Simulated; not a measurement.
# How the surface energy of the (111) face of diamond-structure Si moves with the method

No measured value is used here.

```json
[
 {"level (code)": "LDA", "value (J/m²)": "1.74"},
 {"level (code)": "PBE", "value (J/m²)": "1.57"},
 {"level (code)": "PBEsol", "value (J/m²)": "…"}
]
```

Problem. Complete the blanks.

Solution. 
- PBEsol, value (J/m²): 1.67

Computed faces are unreconstructed. Each level is taken at its own relaxed cell. The program's density-functional and Hartree–Fock values are scalar-relativistic unless marked +SOC, with PAW data made under PBE.
